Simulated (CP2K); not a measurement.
# A workflow on triplet CH2ClF

Wanted: energy and gradient (triplet CH2ClF, UB3LYP/TZVP-MOLOPT-PBE0-GTH), then energy and gradient (singlet CH2ClF, B3LYP/TZVP-MOLOPT-PBE0-GTH), then energy and forces (triplet CH2ClF, UB3LYP/TZVP-MOLOPT-PBE0-GTH), then energy and forces (singlet CH2ClF, B3LYP/TZVP-MOLOPT-PBE0-GTH), then energy and gradient (triplet CH2ClF, UB3LYP/TZVP-MOLOPT-PBE0-GTH), then energy and gradient (singlet CH2ClF, B3LYP/TZVP-MOLOPT-PBE0-GTH), then energy and gradient (triplet CH2ClF, UB3LYP/TZVP-MOLOPT-PBE0-GTH) of CH2ClF. The setting varied is the admm basis. 

Program for the calculation: CP2K 2026.2.

## 1. The system as given

The species is CH2ClF (5 atoms), meant as a triplet with charge 0. SMILES of the parent species: `FCCl`. Geometry: relaxed at GFN2-xTB. That shape belongs to the parent species and isn't relaxed for this state.

Bond lengths: F1–C2 1.350 Å, C2–Cl3 1.778 Å, C2–H4 1.094 Å, C2–H5 1.093 Å. Angles: F1–C2–Cl3 109.9°, F1–C2–H4 108.3°, F1–C2–H5 108.3°, Cl3–C2–H4 108.8°, Cl3–C2–H5 108.8°, H4–C2–H5 112.8°.

## 2. Energy and forces at UB3LYP/TZVP-MOLOPT-PBE0-GTH (core potential, admm exchange PBEX, admm type ADMM2) (run 1)

gas.inp reads:

```
&FORCE_EVAL
   METHOD QUICKSTEP
   &DFT
      BASIS_SET_FILE_NAME BASIS_MOLOPT_UZH
      BASIS_SET_FILE_NAME BASIS_ADMM_UZH
      POTENTIAL_FILE_NAME POTENTIAL_UZH
      MULTIPLICITY 3
      UNRESTRICTED_KOHN_SHAM T
      &QS
         METHOD GPW
         EPS_DEFAULT 1.0E-10
      &END QS
      # real-space grids
      &MGRID
         CUTOFF 400
         REL_CUTOFF 50
         NGRIDS 4
      &END MGRID
      &POISSON
         PERIODIC NONE
         POISSON_SOLVER MULTIPOLE
      &END POISSON
      &SCF
         SCF_GUESS ATOMIC
         EPS_SCF 1.0E-06
         MAX_SCF 30
         &OT
            MINIMIZER DIIS
            PRECONDITIONER FULL_SINGLE_INVERSE
         &END OT
         &OUTER_SCF
            EPS_SCF 1.0E-06
            MAX_SCF 5
         &END OUTER_SCF
      &END SCF
      &XC
         &XC_FUNCTIONAL
            &HYB_GGA_XC_B3LYP
            &END HYB_GGA_XC_B3LYP
         &END XC_FUNCTIONAL
         &HF
            FRACTION 0.2
            &SCREENING
               EPS_SCHWARZ 1.0E-09
            &END SCREENING
            &MEMORY
               MAX_MEMORY 1750
            &END MEMORY
         &END HF
      &END XC
      &AUXILIARY_DENSITY_MATRIX_METHOD
         ADMM_TYPE ADMM2
         EXCH_CORRECTION_FUNC PBEX
      &END AUXILIARY_DENSITY_MATRIX_METHOD
      &PRINT
         &MOMENTS
            PERIODIC F
            REFERENCE COM
            MAX_MOMENT 1
         &END MOMENTS
         &MO_CUBES
            NLUMO 5
            NHOMO -1
            WRITE_CUBE F
         &END MO_CUBES
         &HIRSHFELD OFF
         &END HIRSHFELD
      &END PRINT
   &END DFT
   &SUBSYS
      &CELL
         ABC 8.8 9.1 8.8
         PERIODIC NONE
      &END CELL
      &COORD
         UNIT bohr
         F     -1.8168394     1.0499696     1.4353793
         C      0.1687714     0.1627243     0.1011570
         Cl    -0.8234671    -2.3489674    -1.8969449
         H      1.5729891    -0.5617211     1.4332061
         H      0.8985459     1.6980134    -1.0727786
      &END COORD
      &TOPOLOGY
         &CENTER_COORDINATES
         &END CENTER_COORDINATES
      &END TOPOLOGY
      &KIND F
         BASIS_SET ORB TZVP-MOLOPT-PBE0-GTH-q7
         BASIS_SET AUX_FIT admm-dz-q7
         POTENTIAL GTH-PBE0-q7
      &END KIND
      &KIND C
         BASIS_SET ORB TZVP-MOLOPT-PBE0-GTH-q4
         BASIS_SET AUX_FIT admm-dz-q4
         POTENTIAL GTH-PBE0-q4
      &END KIND
      &KIND Cl
         BASIS_SET ORB TZVP-MOLOPT-PBE0-GTH-q7
         BASIS_SET AUX_FIT admm-dz-q7
         POTENTIAL GTH-PBE0-q7
      &END KIND
      &KIND H
         BASIS_SET ORB TZVP-MOLOPT-PBE0-GTH-q1
         BASIS_SET AUX_FIT admm-dz-q1
         POTENTIAL GTH-PBE0-q1
      &END KIND
   &END SUBSYS
   # extra output
   &PRINT
      &FORCES ON
      &END FORCES
   &END PRINT
&END FORCE_EVAL

&GLOBAL
   PROJECT gas
   RUN_TYPE ENERGY_FORCE
   PRINT_LEVEL MEDIUM
&END GLOBAL
```

Command:

```bash
$ OMP_NUM_THREADS=2 cp2k.psmp -i gas.inp > gas.out 2>&1
```

The log of the run:

```text
CP2K| version string:                                       CP2K version 2026.2
[...]
 GLOBAL| Method name                                                        CP2K
[...]
 GLOBAL| Run type                                                   ENERGY_FORCE
[...]
 DFT| Spin unrestricted (spin-polarized) Kohn-Sham calculation               UKS
 DFT| Multiplicity                                                             3
[...]
 DFT| Charge                                                                   0
[...]
 FUNCTIONAL| HYB_GGA_XC_B3LYP:
[...]
 QS| Method:                                                                 GPW
[...]
 QS| Density cutoff [a.u.]:                                                200.0
[...]
 QS| Relative density cutoff [a.u.]:                                        25.0
[...]
                             - Atoms:                                          5
[...]
                             - Spherical basis functions:                     63
[...]
 Number of electrons:                                                         11
[...]
     1 OT DIIS     0.80E-01    5.0     0.07926476       -44.6059004260 -4.46E+01
[...]
  *** SCF run converged in    18 steps ***
[...]
  Overlap energy of the core charge distribution:               0.00000065027244
  Self energy of the core charge distribution:               -115.14772093814391
  Core Hamiltonian energy:                                     31.36062185969855
  Hartree energy:                                              47.96710062686498
  Exchange-correlation energy:                                 -8.30535169686501
  Hartree-Fock Exchange energy:                                -1.71953803360515
  Total energy:                                               -45.84488753177810
[...]
 ENERGY| Total FORCE_EVAL ( QS ) energy [hartree]            -45.844887532068221
[...]
```

Wall time 3.8 min (2 threads of Intel Xeon Platinum 8375C at 2.90GHz (Ice Lake), shared host); peak memory 1.1 GiB.

## 3. The singlet: energy and forces at B3LYP/TZVP-MOLOPT-PBE0-GTH (core potential, admm exchange PBEX, admm type ADMM2) (run 2)

molecule.inp reads:

```
&GLOBAL
  PROJECT molecule
  RUN_TYPE ENERGY_FORCE
  PRINT_LEVEL MEDIUM
&END GLOBAL
&FORCE_EVAL
  METHOD QUICKSTEP
  &DFT
    BASIS_SET_FILE_NAME BASIS_MOLOPT_UZH
    BASIS_SET_FILE_NAME BASIS_ADMM_UZH
    POTENTIAL_FILE_NAME POTENTIAL_UZH
    CHARGE 0
    MULTIPLICITY 1
    &QS
      METHOD GPW
      EPS_DEFAULT 1.0E-10
    &END QS
    &MGRID
      CUTOFF 400
      REL_CUTOFF 50
      NGRIDS 4
    &END MGRID
    &POISSON
      PERIODIC NONE
      POISSON_SOLVER MULTIPOLE
    &END POISSON
    &SCF
      SCF_GUESS ATOMIC
      EPS_SCF 1.0E-06
      MAX_SCF 150
      ADDED_MOS 10
      &DIAGONALIZATION
        ALGORITHM STANDARD
      &END DIAGONALIZATION
      &MIXING
        METHOD DIRECT_P_MIXING
        ALPHA 0.4
      &END MIXING
    &END SCF
    &XC
      &XC_FUNCTIONAL
        &HYB_GGA_XC_B3LYP
        &END HYB_GGA_XC_B3LYP
      &END XC_FUNCTIONAL
      &HF
        FRACTION 0.2
        &SCREENING
          EPS_SCHWARZ 1.0E-09
          SCREEN_ON_INITIAL_P F
        &END SCREENING
        &INTERACTION_POTENTIAL
          POTENTIAL_TYPE COULOMB
        &END INTERACTION_POTENTIAL
        &MEMORY
          MAX_MEMORY 1750
        &END MEMORY
      &END HF
    &END XC
    &AUXILIARY_DENSITY_MATRIX_METHOD
      ADMM_TYPE ADMM2
      EXCH_CORRECTION_FUNC PBEX
    &END AUXILIARY_DENSITY_MATRIX_METHOD
    &PRINT
      &MOMENTS
        PERIODIC F
        REFERENCE COM
        MAX_MOMENT 1
      &END MOMENTS
      &MO ON
        ENERGIES T
        OCCUPATION_NUMBERS T
        NDIGITS 6
        &EACH
          QS_SCF 0
        &END EACH
        ADD_LAST NUMERIC
      &END MO
      &HIRSHFELD OFF
      &END HIRSHFELD
    &END PRINT
  &END DFT
  &SUBSYS
    &CELL
      ABC [angstrom] 8.8 9.1 8.8
      PERIODIC NONE
    &END CELL
    &COORD
      UNIT bohr
      F     -1.8168394     1.0499696     1.4353793
      C      0.1687714     0.1627243     0.1011570
      Cl    -0.8234671    -2.3489674    -1.8969449
      H      1.5729891    -0.5617211     1.4332061
      H      0.8985459     1.6980134    -1.0727786
    &END COORD
    &TOPOLOGY
      &CENTER_COORDINATES
      &END CENTER_COORDINATES
    &END TOPOLOGY
    &KIND F
      BASIS_SET ORB TZVP-MOLOPT-PBE0-GTH-q7
      BASIS_SET AUX_FIT admm-dzp-q7
      POTENTIAL GTH-PBE0-q7
    &END KIND
    &KIND C
      BASIS_SET ORB TZVP-MOLOPT-PBE0-GTH-q4
      BASIS_SET AUX_FIT admm-dzp-q4
      POTENTIAL GTH-PBE0-q4
    &END KIND
    &KIND Cl
      BASIS_SET ORB TZVP-MOLOPT-PBE0-GTH-q7
      BASIS_SET AUX_FIT admm-dzp-q7
      POTENTIAL GTH-PBE0-q7
    &END KIND
    &KIND H
      BASIS_SET ORB TZVP-MOLOPT-PBE0-GTH-q1
      BASIS_SET AUX_FIT admm-dzp-q1
      POTENTIAL GTH-PBE0-q1
    &END KIND
  &END SUBSYS
  &PRINT
    &FORCES ON
    &END FORCES
  &END PRINT
&END FORCE_EVAL
```

Command:

```bash
$ OMP_NUM_THREADS=2 cp2k.psmp molecule.inp > molecule.out
```

The log of the run:

```text
CP2K| version string:                                       CP2K version 2026.2
[...]
 GLOBAL| Method name                                                        CP2K
[...]
 GLOBAL| Run type                                                   ENERGY_FORCE
[...]
 DFT| Spin restricted Kohn-Sham (RKS) calculation                            RKS
 DFT| Multiplicity                                                             1
[...]
 DFT| Charge                                                                   0
[...]
 FUNCTIONAL| HYB_GGA_XC_B3LYP:
[...]
 QS| Method:                                                                 GPW
[...]
 QS| Density cutoff [a.u.]:                                                200.0
[...]
 QS| Relative density cutoff [a.u.]:                                        25.0
[...]
                             - Atoms:                                          5
[...]
                             - Spherical basis functions:                     63
[...]
 Number of electrons:                                                         20
[...]
     1 P_Mix/Diag. 0.40E+00    3.3     0.95971070       -45.1457790812 -4.51E+01
[...]
  *** SCF run converged in    15 steps ***
[...]
  Overlap energy of the core charge distribution:               0.00000065027244
  Self energy of the core charge distribution:               -115.14772093814391
  Core Hamiltonian energy:                                     31.02860109914413
  Hartree energy:                                              48.04167233758927
  Exchange-correlation energy:                                 -8.28118956997415
  Hartree-Fock Exchange energy:                                -1.73787170443213
  Total energy:                                               -46.09650812554435
[...]
 ENERGY| Total FORCE_EVAL ( QS ) energy [hartree]            -46.096508125544162
[...]
```

Wall time 43 s (2 threads of Intel Xeon Platinum 8375C at 2.90GHz (Ice Lake), shared host); peak memory 0.92 GiB.

Runs 3 to 5 aren't shown in full; the table further down has their settings and results.

(Part 1 of 2 ends here.)
